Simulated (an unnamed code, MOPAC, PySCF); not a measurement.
Quantity: isomer energy relative to the lowest isomer of its set, in kcal/mol, for 25 gas-phase cases. Each level is set beside frozen-core CCSD(T)/cc-pVTZ (unnamed code) at the same geometry; that level has limits of its own, so these are differences and not errors against nature. The cases were drawn at random from main-group species without core potentials whose T1 diagnostic is under 0.02 (0.04 for open shells) and whose DFT solution showed no instability where it was tested. HF, MP2 and DFT values come from PySCF or the unnamed code, semi-empirical ones (differences of heats of formation) from MOPAC.

```tsv
case	reference level	PBE-D3(BJ)/def2-TZVP
`CC([SiH3])[SiH3]` against `C[SiH2]C[SiH3]` (C–Si–C–Si torsion 59°)	13.1	13.4
`NBCN` against `CNBN` (C–N–B–N torsion 180°)	24.8	24.7
`CC[SiH2][SiH3]` (C–C–Si–Si torsion 60°) against `C[SiH2]C[SiH3]` (C–Si–C–Si torsion 59°)	11.9	9.99
`ClC1(Cl)CC1` against `C/C(Cl)=C\Cl`	12.8	12.2
`OC[SiH]=[SiH2]` (H–O–C–Si torsion -173°, O–C–Si–Si torsion -106°) against `C=[SiH]O[SiH3]` (C–Si–O–Si torsion 1°)	64.2	57.9
`C/[SiH]=[SiH]\O` (Si–Si–O–H torsion 132°) against `C=[SiH]O[SiH3]` (C–Si–O–Si torsion 1°)	21.0	15.1
`[SiH3][C@@H]1O[SiH2]1` against `C=[SiH]O[SiH3]` (C–Si–O–Si torsion 1°)	36.6	32.2
`FC1=C[C@@H]1F` against `C#CC(F)F`	20.8	12.0
`C1NCO1` against `CC(N)=O`	50.7	53.2
`[H]/N=C(\C)O` (N–C–O–H torsion 0°) against `CC(N)=O`	9.96	12.4
`C=NCO` (C–N–C–O torsion -130°, N–C–O–H torsion -47°) against `CC(N)=O`	35.7	39.7
`BNCN` against `CNBN` (C–N–B–N torsion 180°)	33.0	33.1
`[H]/N=[Si](/N)[SiH3]` against `N/[SiH]=N/[SiH3]`	19.2	14.6
`CC=C(Cl)Cl` against `C/C(Cl)=C\Cl`	3.08	2.47
`[SiH3][SiH2][Si@@H]([SiH3])Cl` (Si–Si–Si–Cl torsion 52°) against `[SiH3][SiH]([SiH3])[SiH2]Cl` (Si–Si–Si–Cl torsion 171°)	1.92	1.66
`SC1SCS1` (H–S–C–S torsion 94°) against `S=C(S)CS`	8.87	9.24
`[H]/N=C\OC` (C–O–C–N torsion 0°) against `CC(N)=O`	28.2	30.2
`C=C(N)N` against `[H]/N=C(/C)N`	9.04	8.43
`C=C(N)O` against `CC(N)=O`	24.7	26.3
`CSCS` (C–S–C–S torsion -64°, S–C–S–H torsion -58°) against `CCSS` (C–C–S–S torsion -69°, C–S–S–H torsion 89°)	6.68	7.92
`BC(N)N` against `CNBN` (C–N–B–N torsion 180°)	74.6	74.1
`[SiH3][Si@@H]1CO1` against `C=[SiH]O[SiH3]` (C–Si–O–Si torsion 1°)	35.4	28.4
`OC(=[SiH2])[SiH3]` (H–O–C–Si torsion 161°) against `C=[SiH]O[SiH3]` (C–Si–O–Si torsion 1°)	65.1	58.8
`C/[SiH]=[SiH]/O` (Si–Si–O–H torsion 129°) against `C=[SiH]O[SiH3]` (C–Si–O–Si torsion 1°)	21.6	15.9
`O/[SiH]=C/[SiH3]` (H–O–Si–C torsion 180°) against `C=[SiH]O[SiH3]` (C–Si–O–Si torsion 1°)	17.0	14.8
```

```csv
level,cases,mean signed difference,mean absolute difference,largest
B3LYP-D3(BJ)/def2-TZVP,12,+1.51,1.59,+4.18
PBE-D3(BJ)/def2-TZVP,25,-1.65,2.82,-8.82
TPSSh-D3(BJ)/def2-TZVP,10,+0.53,2.40,+4.57
frozen-core MP2/cc-pVTZ,25,+1.20,1.49,+5.37
B3LYP/3-21G,18,+2.70,4.73,+10.0
B3LYP/6-311+G**,18,+0.27,1.97,+4.73
B3LYP/6-31G*,18,-0.22,2.54,-6.52
B3LYP/LANL2DZ,11,-2.19,5.82,-16.0
BP86/6-31G*,18,-2.97,4.88,-12.9
M06-2X/6-31G*,18,-0.67,2.61,-6.70
PBE/6-31G*,18,-3.70,5.64,-14.8
SVWN5/6-31G*,18,-4.46,6.12,-15.1
frozen-core MP2/6-31G*,18,+1.48,2.70,+7.96
HF/3-21G,18,+6.95,7.29,+16.2
HF/6-31G*,18,+3.81,3.98,+11.5
HF/STO-3G,18,-16.5,17.2,-54.4
HF/cc-pVTZ,25,+3.86,3.91,+12.9
AM1,18,-2.19,9.47,-33.2
PM3,18,-5.30,6.59,-19.8
PM6,18,+1.39,4.07,+9.07
PM7,18,+5.16,7.44,+25.4
```

PBE-D3(BJ)/def2-TZVP lies farthest off for `FC1=C[C@@H]1F` against `C#CC(F)F` (-8.82 kcal/mol); `[SiH3][Si@@H]1CO1` against `C=[SiH]O[SiH3]` (C–Si–O–Si torsion 1°) (-6.93 kcal/mol); `OC(=[SiH2])[SiH3]` (H–O–C–Si torsion 161°) against `C=[SiH]O[SiH3]` (C–Si–O–Si torsion 1°) (-6.37 kcal/mol). It lies closest for `NBCN` against `CNBN` (C–N–B–N torsion 180°) (-0.15 kcal/mol); `BNCN` against `CNBN` (C–N–B–N torsion 180°) (+0.15 kcal/mol); `[SiH3][SiH2][Si@@H]([SiH3])Cl` (Si–Si–Si–Cl torsion 52°) against `[SiH3][SiH]([SiH3])[SiH2]Cl` (Si–Si–Si–Cl torsion 171°) (-0.26 kcal/mol).
